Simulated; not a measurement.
Start from `NC(O)=S` and change one atom or group to get `C=CC(O)=S`.

PBE0-D4/def2-TZVP geometries, multiplicity 1. Each molecule was computed in one conformer, which needn't be the lowest.

| property | `NC(O)=S` |
| --- | --- |
| HOMO energy (PBE0/def2-TZVPP) / eV | -6.51 |
| HOMO energy (B3LYP/def2-TZVPP) / eV | -6.27 |
| HOMO–LUMO gap (ωB97M-V/def2-TZVPP) / eV | 10.61 |
| HOMO–LUMO gap (PBE/def2-TZVPP) / eV | 4.04 |
| zero-point energy (PBE0-D4/def2-TZVP) / kJ/mol | 130.0 |
| LUMO energy (PBE/def2-TZVPP) / eV | -1.25 |

**Question.** What does the change do to each property? (Estimate.)

**Answer.** The program gave:
| property | `C=CC(O)=S` | shift |
| --- | --- | --- |
| HOMO energy (PBE0/def2-TZVPP) / eV | -6.81 | -0.30 |
| HOMO energy (B3LYP/def2-TZVPP) / eV | -6.56 | -0.29 |
| HOMO–LUMO gap (ωB97M-V/def2-TZVPP) / eV | 8.81 | -1.80 |
| HOMO–LUMO gap (PBE/def2-TZVPP) / eV | 2.45 | -1.59 |
| zero-point energy (PBE0-D4/def2-TZVP) / kJ/mol | 171.7 | 41.7 |
| LUMO energy (PBE/def2-TZVPP) / eV | -3.14 | -1.89 |

With PBE0 the HOMO falls by 0.30 eV and the LUMO falls by 1.99 eV, so the gap narrows by about 1.69 eV. PBE moves the HOMO by -0.30 eV and ωB97M-V by -0.30 eV. The zero-point energy changes by 41.7 kJ/mol with +6 modes.

B3LYP here is the variant with VWN-RPA as its local correlation; programs differ in this.

Positive LUMOs are unbound, so they and the gaps depend on the basis.

Wall times of runs on species here (7 to 9 atoms): PBE0-D4/def2-TZVPP single point (2 runs), 2.6 to 4 s each; B97M-V/def2-TZVPP single point (2 runs), 7.5 to 13 s each; PBE0-D4/def2-TZVP relaxation (2 runs), 23 to 32 s each; PBE0-D4/def2-TZVP vibrational analysis (2 runs), 78 s to 3.2 min each. They ran on 2 threads of Arm Neoverse V1 or Arm Neoverse V2. The hosts were shared with other jobs. The program was a development build.
